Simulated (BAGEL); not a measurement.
**B3LYP/def2-SVPD (density fitting with qzvpp-jkfit) run of MgNH2Cl (SMILES [NH2][Mg][Cl])**

What is the energy change on altering one bond length of MgNH2Cl at B3LYP/def2-SVPD (density fitting with qzvpp-jkfit)? 

The calculation is run with BAGEL 1.2.2.

**1. Starting point**

The species is MgNH2Cl (5 atoms), meant as a singlet with charge 0. As SMILES, `[NH2][Mg][Cl]`. The shape is that of a PBE0-D4/def2-TZVP optimisation.

Bond lengths: N1–Mg2 1.874 Å, Mg2–Cl3 2.184 Å, N1–H4 1.009 Å, N1–H5 1.009 Å. Angles: N1–Mg2–Cl3 180.0°, Mg2–N1–H4 126.3°, Mg2–N1–H5 126.3°, H4–N1–H5 107.3°.

**2. The energy at B3LYP/def2-SVPD (density fitting with qzvpp-jkfit)**

job.json reads:

```json
{ "bagel" : [

{
  "title" : "molecule",
  "basis" : "def2-svpd.json",
  "df_basis" : "qzvpp-jkfit",
  "angstrom" : true,
  "geometry" : [
    { "atom" : "N", "xyz" : [   -0.617700,    0.544600,   -0.444600 ] },
    { "atom" : "Mg", "xyz" : [    0.624500,   -0.561800,    0.418000 ] },
    { "atom" : "Cl", "xyz" : [    2.072300,   -1.850800,    1.423300 ] },
    { "atom" : "H", "xyz" : [   -0.787700,    1.519100,   -0.248100 ] },
    { "atom" : "H", "xyz" : [   -1.241500,    0.275300,   -1.190000 ] }
  ]
},
{ "title" : "ks", "xc_func" : "b3lyp" },
{ "title" : "print", "file" : "orbitals.molden", "orbitals" : true }

]}
```

The basis set def2-SVPD is read from a file made from the Basis Set Exchange's data (not shown).

Command:

```
$ BAGEL_NUM_THREADS=1 BAGEL job.json > job.out
```

What it wrote:

```text
* using 1 threads per process

  ===============================================================
  ===============================================================

  *** Geometry ***

  { "atom" : "N", "xyz" : [     -1.167284,      1.029145,     -0.840172 ] },
  { "atom" : "Mg", "xyz" : [      1.180134,     -1.061648,      0.789906 ] },
  { "atom" : "Cl", "xyz" : [      3.916079,     -3.497505,      2.689647 ] },
  { "atom" : "H", "xyz" : [     -1.488537,      2.870683,     -0.468841 ] },
  { "atom" : "H", "xyz" : [     -2.346095,      0.520242,     -2.248774 ] },

  Number of auxiliary basis functions:      353

  Since a DF basis is specified, we compute 2- and 3-index integrals:
    o Being stored without compression. Storage requirement is 0.020 GB

  Number of basis functions:       84
  Number of electrons      :       38

    * METHOD: MOLECULE                             0.11

  *** Kohn-Sham DFT ***

    * Removing 7294 points whose weight is below 1.00e-10
    * Grid points: 67236

  === Nuclear Repulsion ===
   105.0391133466

       - DIIS with orbital gradients will be used.

  === KS iteration (b3lyp / def2-svpd.json) ===
      0       -666.99983610          0.07629157           0.20
      1       -536.36290311          0.29074268           0.20
      2       -610.43604427          0.08315944           0.20
      3       -551.83108455          0.25947513           0.21
      4       -557.43473510          0.23748915           0.21
      5       -684.86732210          0.12948154           0.21
      6       -692.90030324          0.10985497           0.20
      7       -691.40158192          0.10572247           0.21
      8       -618.86560857          0.15194393           0.20
      9       -708.24343619          0.11292384           0.20
     10       -715.71800164          0.02840700           0.21
     11       -716.01996958          0.01295004           0.21
     12       -716.11722471          0.00513031           0.21
     13       -716.12416940          0.00129851           0.21
     14       -716.12492590          0.00017703           0.21
     15       -716.12493614          0.00004290           0.20
     16       -716.12493679          0.00001275           0.20
     17       -716.12493685          0.00000178           0.20
     18       -716.12493685          0.00000175           0.20
     19       -716.12493685          0.00000022           0.20
     20       -716.12493685          0.00000004           0.20
     21       -716.12493685          0.00000003           0.20
     22       -716.12493685          0.00000000           0.20
    * SCF iteration converged.

    * Permanent dipole moment:
           (    0.598288,    -0.531759,     0.414619) a.u.

    * METHOD: KS                                   5.00

    * METHOD: PRINT                                0.02

  ===============================================================
```

Wall time 5.4 s (1 thread of Arm Neoverse V1, shared host); peak memory 0.28 GiB.

**3. The distorted shape**

input.json reads:

```json
{ "bagel" : [

{
  "title" : "molecule",
  "basis" : "def2-svpd.json",
  "df_basis" : "qzvpp-jkfit",
  "angstrom" : "true",
  "geometry" : [
    { "atom" : "N", "xyz" : [   -0.524122,    0.584998,   -0.332781 ] },
    { "atom" : "Mg", "xyz" : [    0.718078,   -0.521402,    0.529819 ] },
    { "atom" : "Cl", "xyz" : [    2.165878,   -1.810402,    1.535119 ] },
    { "atom" : "H", "xyz" : [   -0.694122,    1.559498,   -0.136281 ] },
    { "atom" : "H", "xyz" : [   -1.241500,    0.275300,   -1.190000 ] }
  ]
},
{ "title" : "ks", "xc_func" : "b3lyp" },
{ "title" : "print", "file" : "orbitals.molden", "orbitals" : "true" }

]}
```

The basis set def2-SVPD is read from a file made from the Basis Set Exchange's data (not shown).

Command:

```
$ BAGEL_NUM_THREADS=1 BAGEL input.json > input.out
```

What it wrote:

```text
* using 1 threads per process

  ===============================================================
  ===============================================================

  *** Geometry ***

  { "atom" : "N", "xyz" : [     -0.990447,      1.105486,     -0.628865 ] },
  { "atom" : "Mg", "xyz" : [      1.356971,     -0.985307,      1.001213 ] },
  { "atom" : "Cl", "xyz" : [      4.092916,     -3.421164,      2.900954 ] },
  { "atom" : "H", "xyz" : [     -1.311700,      2.947024,     -0.257534 ] },
  { "atom" : "H", "xyz" : [     -2.346095,      0.520242,     -2.248774 ] },

  Number of auxiliary basis functions:      353

  Since a DF basis is specified, we compute 2- and 3-index integrals:
    o Being stored without compression. Storage requirement is 0.020 GB

  Number of basis functions:       84
  Number of electrons      :       38

    * METHOD: MOLECULE                             0.11

  *** Kohn-Sham DFT ***

    * Removing 7093 points whose weight is below 1.00e-10
    * Grid points: 67437

  === Nuclear Repulsion ===
   104.3818505521

       - DIIS with orbital gradients will be used.

  === KS iteration (b3lyp / def2-svpd.json) ===
      0       -667.35751180          0.07583676           0.21
      1       -538.37734695          0.28783524           0.21
      2       -610.84008597          0.08285709           0.21
      3       -553.30845444          0.25368821           0.21
      4       -558.77745855          0.23093541           0.21
      5       -685.65396536          0.12514991           0.21
      6       -693.48536061          0.10812502           0.21
      7       -693.00460797          0.10856370           0.21
      8       -618.78651426          0.14697356           0.21
      9       -710.83301948          0.09350838           0.21
     10       -715.50676134          0.03293220           0.21
     11       -716.07373055          0.00730506           0.21
     12       -716.10712821          0.00327178           0.21
     13       -716.11036859          0.00198665           0.21
     14       -716.11183909          0.00053523           0.21
     15       -716.11196286          0.00004711           0.21
     16       -716.11196393          0.00001920           0.21
     17       -716.11196405          0.00000214           0.21
     18       -716.11196406          0.00000124           0.21
     19       -716.11196406          0.00000023           0.21
     20       -716.11196406          0.00000006           0.20
     21       -716.11196406          0.00000001           0.21
     22       -716.11196406          0.00000000           0.21
    * SCF iteration converged.

    * Permanent dipole moment:
           (    0.603010,    -0.525912,     0.421755) a.u.

    * METHOD: KS                                   5.05

    * METHOD: PRINT                                0.02

  ===============================================================
```

It took 5.4 s on 1 thread of Arm Neoverse V1, shared host; peak memory 0.28 GiB.

**4. What came out**

Level: B3LYP/def2-SVPD (density fitting with qzvpp-jkfit).

| quantity | value |
| --- | --- |
| first shape: total energy | -716.12494 Eh |
| first shape: dipole moment | 2.29 D |
| first shape: HOMO energy | -6.52 eV |
| first shape: LUMO energy | -1.56 eV |
| first shape: HOMO–LUMO gap | 4.96 eV |
| distorted shape: total energy | -716.11196 Eh |
| distorted shape: dipole moment | 2.30 D |
| distorted shape: HOMO energy | -6.48 eV |
| distorted shape: LUMO energy | -1.62 eV |
| distorted shape: HOMO–LUMO gap | 4.86 eV |
| energy change with the N1–H5 bond stretched from 1.009 to 1.160 Å | 0.353 eV |

What this shows: With the N1–H5 bond stretched from 1.009 to 1.160 Å the energy rises by 0.35 eV (34.1 kJ/mol). The first shape isn't relaxed at this level, so the change isn't measured from a minimum.
